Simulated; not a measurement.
# Relaxing SiBr2

Theory: DFT PBE, scalar-relativistic, plane waves, PAW. Cutoff 420 eV, Γ-centred k mesh, Gaussian smearing, no spin polarisation in the final step.

SiBr2 was placed on the sites of a reported BeCl2 cell (Ibam, No. 72), with Si in place of Be, Br in place of Cl, at a guessed volume.

```xyz
6
Lattice="-2.8951 5.3723 2.8634 2.8951 -5.3723 2.8634 2.8951 5.3723 -2.8634" Properties=species:S:1:pos:R:3 pbc="T T T"
Si    0.0000    0.0000    1.4317
Si    0.0000    0.0000    4.2950
Br    1.1986    1.2003    0.0000
Br    1.6965    4.1720    2.8634
Br    1.1986   -1.2003    2.8634
Br    1.6965    6.5726    0.0000
```

Cell and atoms relax at zero pressure; the relaxation can't lower the symmetry of the start. After a coarse first stage the cell is made exact in the group found at 0.06 Å.

Formation energies are uncorrected and refer to the elements' standard structures at the same level.

Problem. What does it relax into?

Solution. It keeps Ibam (No. 72). Conventional cell: a = 6.490 Å, b = 11.790 Å, c = 7.188 Å. Si has 4 Br at 2.66 Å; around Br lie 2 Si at 2.66 Å.

```xyz
6
Lattice="-3.2449 5.8948 3.5938 3.2449 -5.8948 3.5938 3.2449 5.8948 -3.5938" Properties=species:S:1:pos:R:3 pbc="T T T"
Si    0.0000    0.0000    1.7969
Si    0.0000    0.0000    5.3906
Br    1.3859    1.3890    0.0000
Br    1.8590    4.5058    3.5938
Br    1.3859   -1.3890    3.5938
Br    1.8590    7.2837    0.0000
```

Problem. What are its volume, energy, density and gap?

Solution. The volume per atom is 45.8 Å³, the density is 2.3 g/cm³ and the energy over the elements is -0.140 eV/atom. The gap on the 6×6×6 mesh is 2.14 eV.

The final run used a 6×6×6 mesh on its 6-atom cell and 0.02 eV smearing. No dispersion correction is applied, so the spacing between layers, chains or molecules is poorly fixed, and with it the volume and density. A structure relaxed within its symmetry needn't be a true minimum.

Cost: 4 runs of about 4.4 core-minutes in all, on Arm Neoverse V1 (shared hosts).